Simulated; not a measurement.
Program: an electronic-structure code.

The input (input.yaml):

```yaml
crystal:
  periodic: [false, false, false]
  atoms:
    - { symbol: Al, position_ang: [-0.064432, -0.682795, 0.252327] }
    - { symbol: O, position_ang: [-0.192942, -1.463048, 1.756192] }
    - { symbol: H, position_ang: [-1.015908, -1.658632, 2.176344] }
    - { symbol: H, position_ang: [1.383576, -0.463173, -0.32743] }
    - { symbol: H, position_ang: [-1.381975, -0.294775, -0.536619] }
    - { symbol: Si, position_ang: [0.194127, 3.38384, 1.09155] }
    - { symbol: H, position_ang: [0.979635, 3.769488, 2.276002] }
    - { symbol: H, position_ang: [0.906235, 3.76472, -0.139868] }
    - { symbol: H, position_ang: [-1.131495, 4.02543, 1.130333] }
    - { symbol: H, position_ang: [0.008381, 1.914743, 1.100268] }
basis:
  gaussian: { orbitals: "6-31G*" }
hamiltonian:
  xc: hf
neb:
  order_check: false
  images: 7
  f_tol: 0.03
  max_iterations: 8
  final_atoms:
    - { symbol: Al, position_ang: [0.04907335, 0.48678211, 0.0004199] }
    - { symbol: O, position_ang: [-0.17628286, -0.40614612, 1.8416498] }
    - { symbol: H, position_ang: [-1.06447903, -0.63081703, 2.09979585] }
    - { symbol: H, position_ang: [1.43455867, -0.15096062, -0.45749126] }
    - { symbol: H, position_ang: [-1.31675494, -0.09542571, -0.58773485] }
    - { symbol: Si, position_ang: [0.09962417, 2.88352121, 0.67889408] }
    - { symbol: H, position_ang: [0.83834938, 3.05470503, 1.96534459] }
    - { symbol: H, position_ang: [0.77057934, 3.77926956, -0.29634302] }
    - { symbol: H, position_ang: [-1.24562825, 3.46658469, 0.92900174] }
    - { symbol: H, position_ang: [0.29616217, -0.09171513, 2.60556216] }
  initial_path: idpp
  optimiser: bfgs
```

Run as:

```bash
$ dft run input.yaml --threads 1 --pin off --max-ram 2048MiB --backend cpu --events-out ev --progress --plain --runs-dir out
```

What happens when this is run?

The input was rejected before any iteration.

```
Error: YAML parse error: error: line 35 column 14: unknown variant `bfgs`, expected one of quadratic_models, fire, lbfgs
  --> <input>:35:14
   |
33 |     - { symbol: H, position_ang: [0.29616217, -0.09171513, 2.60556216] }
34 |   initial_path: idpp
35 |   optimiser: bfgs
   |              ^ unknown variant `bfgs`, expected one of quadratic_models, fire, lbfgs
```

Cost: the run behind this (10 atoms in its input) lasted 0.02 s of wall time on one thread of Arm Neoverse V2. The host was shared with other jobs. The program was a development build.
